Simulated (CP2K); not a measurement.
# BH2O (SMILES [BH]O) at UBLYP-D3(BJ)/DZVP-MOLOPT-SR-GTH (core potential)

What is the vertical ionisation energy of BH2O at UBLYP-D3(BJ)/DZVP-MOLOPT-SR-GTH (core potential)? 

The calculation is run with CP2K 2026.2.

2 further runs of the same task are left out: 2 set aside as unsound or not needed.

### 1 The structure to begin with

BH2O has 4 atoms, charge 0, and is taken as a doublet. As SMILES, `[BH]O`. Geometry: relaxed at PBE0-D4/def2-TZVP.

Bond lengths: B1–O2 1.333 Å, B1–H3 1.201 Å, O2–H4 0.961 Å. Angles: B1–O2–H4 114.6°, O2–B1–H3 121.0°.

### 2 A single-point energy at UBLYP-D3(BJ)/DZVP-MOLOPT-SR-GTH (core potential)

Contents of molecule.xyz:

```xyz
4

B     -0.006100    -0.485500     0.388300
O      0.119700     0.544500    -0.448600
H     -1.064200    -1.032400     0.540300
H      1.006100     0.913200    -0.500300
```

Contents of mol.inp:

```
&GLOBAL
  PROJECT mol
  RUN_TYPE ENERGY
  PRINT_LEVEL MEDIUM
&END GLOBAL

&FORCE_EVAL
  METHOD QUICKSTEP
  &DFT
    BASIS_SET_FILE_NAME BASIS_MOLOPT
    POTENTIAL_FILE_NAME GTH_POTENTIALS
    MULTIPLICITY 2
    UKS T
    &QS
      METHOD GPW
      EPS_DEFAULT 1.0E-10
    &END QS
    &MGRID
      CUTOFF 400
      REL_CUTOFF 50
      NGRIDS 4
    &END MGRID
    &POISSON
      PERIODIC NONE
      POISSON_SOLVER MULTIPOLE
    &END POISSON
    &SCF
      SCF_GUESS ATOMIC
      EPS_SCF 1.0E-06
      MAX_SCF 50
      &OT
        MINIMIZER DIIS
        PRECONDITIONER FULL_SINGLE_INVERSE
      &END OT
      &OUTER_SCF
        EPS_SCF 1.0E-06
        MAX_SCF 8
      &END OUTER_SCF
    &END SCF
    &XC
      &XC_FUNCTIONAL BLYP
      &END XC_FUNCTIONAL
      &VDW_POTENTIAL
        POTENTIAL_TYPE PAIR_POTENTIAL
        &PAIR_POTENTIAL
          TYPE DFTD3(BJ)
          PARAMETER_FILE_NAME dftd3.dat
          REFERENCE_FUNCTIONAL BLYP
          R_CUTOFF 15
        &END PAIR_POTENTIAL
      &END VDW_POTENTIAL
    &END XC
    &PRINT
      &MOMENTS
        PERIODIC F
        REFERENCE COM
        MAX_MOMENT 1
      &END MOMENTS
      &MO_CUBES
        NLUMO 5
        NHOMO -1
        WRITE_CUBE F
      &END MO_CUBES
      &HIRSHFELD OFF
      &END HIRSHFELD
    &END PRINT
  &END DFT
  &SUBSYS
    &CELL
      ABC 9.1 8.9 8
      PERIODIC NONE
    &END CELL
    &TOPOLOGY
      COORD_FILE_NAME molecule.xyz
      COORD_FILE_FORMAT XYZ
      &CENTER_COORDINATES
      &END CENTER_COORDINATES
    &END TOPOLOGY
    &KIND B
      BASIS_SET DZVP-MOLOPT-SR-GTH-q3
      POTENTIAL GTH-BLYP-q3
    &END KIND
    &KIND O
      BASIS_SET DZVP-MOLOPT-SR-GTH-q6
      POTENTIAL GTH-BLYP-q6
    &END KIND
    &KIND H
      BASIS_SET DZVP-MOLOPT-SR-GTH-q1
      POTENTIAL GTH-BLYP-q1
    &END KIND
  &END SUBSYS
&END FORCE_EVAL
```

On the command line:

```bash
OMP_NUM_THREADS=1 cp2k.psmp -i mol.inp > mol.out 2>&1
```

Log:

```text
CP2K| version string:                                       CP2K version 2026.2
[...]
 GLOBAL| Method name                                                        CP2K
[...]
 GLOBAL| Run type                                                         ENERGY
[...]
 DFT| Spin unrestricted (spin-polarized) Kohn-Sham calculation               UKS
 DFT| Multiplicity                                                             2
[...]
 DFT| Charge                                                                   0
[...]
 FUNCTIONAL| BECKE88:
 FUNCTIONAL| LYP:
[...]
 QS| Method:                                                                 GPW
[...]
 QS| Density cutoff [a.u.]:                                                200.0
[...]
 QS| Relative density cutoff [a.u.]:                                        25.0
[...]
                             - Atoms:                                          4
[...]
                             - Spherical basis functions:                     36
[...]
 Number of electrons:                                                          6
[...]
     1 OT DIIS     0.80E-01    1.0     0.17746056       -18.3691524950 -1.84E+01
[...]
    43 OT DIIS     0.80E-01    1.0     0.00000075       -19.9639501392 -2.96E-10
  *** SCF run converged in    43 steps ***
[...]
  Overlap energy of the core charge distribution:               0.00000358921768
  Self energy of the core charge distribution:                -50.52746340878705
  Core Hamiltonian energy:                                     14.96465583991349
  Hartree energy:                                              20.82961816140575
  Exchange-correlation energy:                                 -5.22832603325391
  Dispersion energy:                                           -0.00243828764606
  Total energy:                                               -19.96395013915010
[...]
                     Mulliken Population Analysis
 #  Atom  Element  Kind  Atomic population (alpha,beta) Net charge  Spin moment
       1     B        1         1.994333     1.080590    -0.074923     0.913743
       2     O        2         3.079289     3.059317    -0.138606     0.019972
       3     H        3         0.499827     0.434935     0.065238     0.064892
       4     H        3         0.426551     0.425159     0.148290     0.001392
 # Total charge and spin        6.000000     5.000000     0.000000     1.000000
[...]
  Dipole moment [Debye]
    X=  0.1105999E+01 Y=  0.7354717E+00 Z= -0.2967344E+00  Total=      1.3609570
[...]
 HOMO - LUMO gap [eV] :    7.608709
 ENERGY| Total FORCE_EVAL ( QS ) energy [hartree]            -19.963950139150096
[...]
```

It took 46 s on 1 thread of Arm Neoverse V2, shared host; peak memory 0.76 GiB.

### 3 The singlet cation

Contents of mol.inp:

```
&GLOBAL
   PROJECT_NAME mol
   RUN_TYPE ENERGY
   PRINT_LEVEL MEDIUM
&END GLOBAL

&FORCE_EVAL
   METHOD QS
   &DFT
      BASIS_SET_FILE_NAME BASIS_MOLOPT
      POTENTIAL_FILE_NAME GTH_POTENTIALS
      CHARGE 1
      MULTIPLICITY 1
      &QS
         METHOD GPW
         EPS_DEFAULT 1.0E-10
      &END QS
      &MGRID
         CUTOFF 400
         REL_CUTOFF 50
         NGRIDS 4
      &END MGRID
      ! cluster boundary conditions
      &POISSON
         PERIODIC NONE
         POISSON_SOLVER MULTIPOLE
      &END POISSON
      &SCF
         SCF_GUESS ATOMIC
         EPS_SCF 1.0E-06
         MAX_SCF 30
         &OT ON
            MINIMIZER DIIS
            PRECONDITIONER FULL_SINGLE_INVERSE
         &END OT
         &OUTER_SCF
            EPS_SCF 1.0E-06
            MAX_SCF 5
         &END OUTER_SCF
      &END SCF
      &XC
         &XC_FUNCTIONAL BLYP
         &END XC_FUNCTIONAL
         &VDW_POTENTIAL
            POTENTIAL_TYPE PAIR_POTENTIAL
            &PAIR_POTENTIAL
               TYPE DFTD3(BJ)
               PARAMETER_FILE_NAME dftd3.dat
               REFERENCE_FUNCTIONAL BLYP
               R_CUTOFF 15
            &END PAIR_POTENTIAL
         &END VDW_POTENTIAL
      &END XC
      ! extra output
      &PRINT
         &MOMENTS
            PERIODIC F
            REFERENCE COM
            MAX_MOMENT 1
         &END MOMENTS
         &MO_CUBES
            NLUMO 3
            NHOMO -1
            WRITE_CUBE F
         &END MO_CUBES
         &HIRSHFELD OFF
         &END HIRSHFELD
      &END PRINT
   &END DFT
   ! atoms, cell and kinds
   &SUBSYS
      &CELL
         ABC [angstrom] 9.1 8.9 8
         PERIODIC NONE
      &END CELL
      &COORD
         UNIT bohr
         B     -0.0115273    -0.9174620     0.7337807
         O      0.2262002     1.0289559    -0.8477311
         H     -2.0110465    -1.9509533     1.0210190
         H      1.9012535     1.7256979    -0.9454300
      &END COORD
      &TOPOLOGY
         &CENTER_COORDINATES
         &END CENTER_COORDINATES
      &END TOPOLOGY
      &KIND B
         BASIS_SET DZVP-MOLOPT-SR-GTH-q3
         POTENTIAL GTH-BLYP-q3
      &END KIND
      &KIND O
         BASIS_SET DZVP-MOLOPT-SR-GTH-q6
         POTENTIAL GTH-BLYP-q6
      &END KIND
      &KIND H
         BASIS_SET DZVP-MOLOPT-SR-GTH-q1
         POTENTIAL GTH-BLYP-q1
      &END KIND
   &END SUBSYS
&END FORCE_EVAL
```

On the command line:

```bash
OMP_NUM_THREADS=1 cp2k.psmp -i mol.inp > mol.out 2>&1
```

Log:

```text
CP2K| version string:                                       CP2K version 2026.2
[...]
 GLOBAL| Method name                                                        CP2K
[...]
 GLOBAL| Run type                                                         ENERGY
[...]
 DFT| Spin restricted Kohn-Sham (RKS) calculation                            RKS
 DFT| Multiplicity                                                             1
[...]
 DFT| Charge                                                                   1
[...]
 FUNCTIONAL| BECKE88:
 FUNCTIONAL| LYP:
[...]
 QS| Method:                                                                 GPW
[...]
 QS| Density cutoff [a.u.]:                                                200.0
[...]
 QS| Relative density cutoff [a.u.]:                                        25.0
[...]
                             - Atoms:                                          4
[...]
                             - Spherical basis functions:                     36
[...]
 Number of electrons:                                                         10
[...]
     1 OT DIIS     0.80E-01    0.5     0.43958414       -18.1798387014 -1.82E+01
[...]
    29 OT DIIS     0.80E-01    0.5     0.00000097       -19.6585788323 -4.90E-11
  *** SCF run converged in    29 steps ***
[...]
  Overlap energy of the core charge distribution:               0.00000358921788
  Self energy of the core charge distribution:                -50.52746340878705
  Core Hamiltonian energy:                                     14.42741426730666
  Hartree energy:                                              21.32628553830082
  Exchange-correlation energy:                                 -4.88238053070800
  Dispersion energy:                                           -0.00243828764710
  Total energy:                                               -19.65857883231680
[...]
                     Mulliken Population Analysis
 #  Atom  Element  Kind  Atomic population                           Net charge
       1     B        1          2.384817                              0.615183
       2     O        2          5.972235                              0.027765
       3     H        3          0.862165                              0.137835
       4     H        3          0.780784                              0.219216
 # Total charge                             10.000000                  1.000000
[...]
  Dipole moment [Debye]
    X=  0.1532627E+01 Y= -0.1595614E+01 Z=  0.1811530E+01  Total=      2.8594706
[...]
 HOMO - LUMO gap [eV] :    5.468585
 ENERGY| Total FORCE_EVAL ( QS ) energy [hartree]            -19.658578832316795
[...]
```

Run time: 16 s. Hardware: 1 thread of Arm Neoverse V2, shared host; peak memory 0.6 GiB.

### 4 What came out

Level: UBLYP-D3(BJ)/DZVP-MOLOPT-SR-GTH (core potential).

| quantity | value |
| --- | --- |
| doublet BH2O: total energy | -19.96395 Eh |
| doublet BH2O: dipole moment | 1.36 D |
| doublet BH2O: HOMO energy (highest over α and β) | -4.06 eV |
| doublet BH2O: LUMO energy (lowest over α and β) | -1.50 eV |
| doublet BH2O: dispersion energy | -6.40 kJ/mol |
| doublet BH2O: ⟨S²⟩ | 0.752 |
| singlet cation: total energy | -19.65858 Eh |
| singlet cation: HOMO energy | -17.63 eV |
| singlet cation: LUMO energy | -12.16 eV |
| singlet cation: HOMO–LUMO gap | 5.47 eV |
| singlet cation: dispersion energy | -6.40 kJ/mol |
| vertical ionisation energy (to the singlet cation) | 8.310 eV |

Removing an electron at fixed nuclei costs 8.31 eV (192 kcal/mol). Only the singlet of the ionised species was computed; a triplet could lie lower.
